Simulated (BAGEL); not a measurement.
# H2SO2 (SMILES O=[SH2]=O): RI-MP2/def2-SVPD (density fitting with qzvpp-jkfit)

Aim: the energy change on altering one bond length of H2SO2 at RI-MP2/def2-SVPD (density fitting with qzvpp-jkfit), from 2 runs. 

Program for the calculation: BAGEL 1.2.2.

7 further runs of the same task are left out: 4 that didn't finish, 3 set aside as unsound or not needed.

## (1) Starting point

H2SO2 has 5 atoms, charge 0, and is taken as a singlet. As SMILES, `O=[SH2]=O`. The coordinates come from a GFN2-xTB relaxation.

Bond lengths: O1–S2 1.425 Å, S2–O3 1.425 Å, S2–H4 1.399 Å, S2–H5 1.399 Å. Angles: O1–S2–O3 121.4°, O1–S2–H4 107.9°, O1–S2–H5 107.9°, O3–S2–H4 107.9°, O3–S2–H5 107.9°, H4–S2–H5 102.1°.

## (2) The energy at RI-MP2/def2-SVPD (density fitting with qzvpp-jkfit)

File input.json:

```json
{ "bagel" : [

{
  "title" : "molecule",
  "basis" : "def2-svpd.json",
  "df_basis" : "qzvpp-jkfit",
  "angstrom" : true,
  "geometry" : [
    { "atom" : "O", "xyz" : [      -0.986390,       0.275820,       1.043450 ] },
    { "atom" : "S", "xyz" : [       0.013430,      -0.014140,       0.070290 ] },
    { "atom" : "O", "xyz" : [       1.269430,      -0.576280,       0.440760 ] },
    { "atom" : "H", "xyz" : [      -0.558620,      -0.842170,      -0.901330 ] },
    { "atom" : "H", "xyz" : [       0.262150,       1.156770,      -0.653170 ] }
  ]
},

{ "title" : "hf" },

{ "title" : "mp2", "ncore" : 7 }

]}
```

The basis set def2-SVPD is read from a file made from the Basis Set Exchange's data (not shown).

Started as:

```console
$ BAGEL_NUM_THREADS=1 BAGEL input.json > input.out
```

Output:

```text
* using 1 threads per process

  ===============================================================
  ===============================================================

  *** Geometry ***

  { "atom" : "O", "xyz" : [     -1.864007,      0.521224,      1.971835 ] },
  { "atom" : "S", "xyz" : [      0.025379,     -0.026721,      0.132829 ] },
  { "atom" : "O", "xyz" : [      2.398875,     -1.089011,      0.832916 ] },
  { "atom" : "H", "xyz" : [     -1.055639,     -1.591471,     -1.703267 ] },
  { "atom" : "H", "xyz" : [      0.495392,      2.185978,     -1.234312 ] },

  Number of auxiliary basis functions:      318

  Since a DF basis is specified, we compute 2- and 3-index integrals:
    o Being stored without compression. Storage requirement is 0.020 GB

  Number of basis functions:       89
  Number of electrons      :       34

    * METHOD: MOLECULE                             0.10

  *** RHF ***

  === Nuclear Repulsion ===
   128.4534357219

      * DIIS with orbital gradients will be used.

  === RHF iteration (def2-svpd.json) ===
      0       -547.71354431          0.02805542           0.03
      1       -547.85727815          0.02441171           0.03
      2       -548.07049387          0.00173434           0.03
      3       -548.07210391          0.00029816           0.03
      4       -548.07215997          0.00010119           0.03
      5       -548.07216851          0.00003223           0.03
      6       -548.07216976          0.00001005           0.03
      7       -548.07216989          0.00000247           0.03
      8       -548.07216989          0.00000051           0.03
      9       -548.07216989          0.00000026           0.03
     10       -548.07216989          0.00000008           0.03
     11       -548.07216989          0.00000002           0.03
     12       -548.07216989          0.00000001           0.03
     13       -548.07216989          0.00000000           0.03
    * SCF iteration converged.

    * Permanent dipole moment:
           (    0.289348,    -0.307489,     1.517627) a.u.

    * METHOD: HF                                   0.54

  *** RHF ***

  === Nuclear Repulsion ===
   128.4534357219

      * DIIS with orbital gradients will be used.

  === RHF iteration (def2-svpd.json) ===
      0       -548.07216989          0.00000000           0.03
    * SCF iteration converged.

    * Permanent dipole moment:
           (    0.289348,    -0.307489,     1.517627) a.u.

  === DF-MP2 calculation ===

    * freezing 7 orbitals
    * 3-index integral transformation done
    * assembly done

      MP2 correlation energy:   -0.5472951571      0.02

      MP2 total energy:       -548.6194650505

    * METHOD: MP2                                  0.09

  ===============================================================
```

Wall time 0.87 s (1 thread of Arm Neoverse V1, shared host).

## (3) The distorted shape at the same level

File job.json:

```json
{ "bagel": [

{
  "title": "molecule",
  "basis": "def2-svpd.json",
  "df_basis": "qzvpp-jkfit",
  "angstrom": "true",
  "geometry": [
    { "atom": "O", "xyz": [   -1.486321,    0.420806,    1.530051 ] },
    { "atom": "S", "xyz": [    0.013430,   -0.014140,    0.070290 ] },
    { "atom": "O", "xyz": [    1.269430,   -0.576280,    0.440760 ] },
    { "atom": "H", "xyz": [   -0.558620,   -0.842170,   -0.901330 ] },
    { "atom": "H", "xyz": [    0.262150,    1.156770,   -0.653170 ] }
  ]
},
{ "title": "hf" },
{ "title": "mp2", "ncore": 7 }

]}
```

The basis set def2-SVPD is read from a file made from the Basis Set Exchange's data (not shown).

Started as:

```console
$ BAGEL_NUM_THREADS=1 BAGEL job.json > job.out
```

Output:

```text
* using 1 threads per process

  ===============================================================
  ===============================================================

  *** Geometry ***

  { "atom" : "O", "xyz" : [     -2.808740,      0.795208,      2.891377 ] },
  { "atom" : "S", "xyz" : [      0.025379,     -0.026721,      0.132829 ] },
  { "atom" : "O", "xyz" : [      2.398875,     -1.089011,      0.832916 ] },
  { "atom" : "H", "xyz" : [     -1.055639,     -1.591471,     -1.703267 ] },
  { "atom" : "H", "xyz" : [      0.495392,      2.185978,     -1.234312 ] },

  Number of auxiliary basis functions:      318

  Since a DF basis is specified, we compute 2- and 3-index integrals:
    o Being stored without compression. Storage requirement is 0.020 GB

  Number of basis functions:       89
  Number of electrons      :       34

    * METHOD: MOLECULE                             0.10

  *** RHF ***

  === Nuclear Repulsion ===
   109.0352665521

      * DIIS with orbital gradients will be used.

  === RHF iteration (def2-svpd.json) ===
      0       -547.29997304          0.03547576           0.03
      1       -546.07845820          0.07000459           0.03
      2       -547.86173546          0.00876375           0.03
      3       -547.90035275          0.00613811           0.03
      4       -547.92288359          0.00213642           0.03
      5       -547.92966039          0.00082595           0.03
      6       -547.93052676          0.00018868           0.03
      7       -547.93056389          0.00008311           0.03
      8       -547.93057182          0.00001674           0.03
      9       -547.93057213          0.00000829           0.03
     10       -547.93057228          0.00000473           0.03
     11       -547.93057236          0.00000354           0.03
     12       -547.93057241          0.00000277           0.03
     13       -547.93057246          0.00000191           0.03
     14       -547.93057249          0.00000062           0.03
     15       -547.93057249          0.00000019           0.03
     16       -547.93057249          0.00000008           0.03
     17       -547.93057249          0.00000004           0.03
     18       -547.93057249          0.00000002           0.03
     19       -547.93057249          0.00000001           0.03
     20       -547.93057249          0.00000001           0.03
    * SCF iteration converged.

    * Permanent dipole moment:
           (    0.188701,    -0.281563,     1.642520) a.u.

    * METHOD: HF                                   0.67

  *** RHF ***

  === Nuclear Repulsion ===
   109.0352665521

      * DIIS with orbital gradients will be used.

  === RHF iteration (def2-svpd.json) ===
      0       -547.93057249          0.00000001           0.03
    * SCF iteration converged.

    * Permanent dipole moment:
           (    0.188701,    -0.281563,     1.642521) a.u.

  === DF-MP2 calculation ===

    * freezing 7 orbitals
    * 3-index integral transformation done
    * assembly done

      MP2 correlation energy:   -0.5246353306      0.02

      MP2 total energy:       -548.4552078219

    * METHOD: MP2                                  0.08

  ===============================================================
```

Wall time 0.99 s (1 thread of Arm Neoverse V1, shared host).

## (4) Results

At RI-MP2/def2-SVPD (density fitting with qzvpp-jkfit), 7 core orbitals frozen:

```
                                                         quantity          value
                                        first shape: total energy  -548.61947 Eh
         first shape: correlation energy (7 core orbitals frozen)     -547.3 mEh
                                    distorted shape: total energy  -548.45521 Eh
     distorted shape: correlation energy (7 core orbitals frozen)     -524.6 mEh
energy change with the O1–S2 bond stretched from 1.425 to 2.138 Å       4.470 eV
```

With the O1–S2 bond stretched from 1.425 to 2.138 Å the energy rises by 4.47 eV (431 kJ/mol). The first shape isn't relaxed at this level, so the change isn't measured from a minimum. A restricted reference can't describe the breaking bond well at this length.
